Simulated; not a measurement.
## How the surface energy of the (110) face (lowest termination tried) of zinc-blende CdTe moves with the method

No measured value is used here.

```
level (code)     value (J/m²)
---------------  ------------
PBE                …
PBEsol          0.27
r²SCAN          0.27
```

**Question.** Complete the blanks.

**Answer.** 
- PBE, value (J/m²): 0.20

Computed faces are unreconstructed. Each level is taken at its own relaxed cell. The program's density-functional and Hartree–Fock values are scalar-relativistic unless marked +SOC, with PAW data made under PBE.
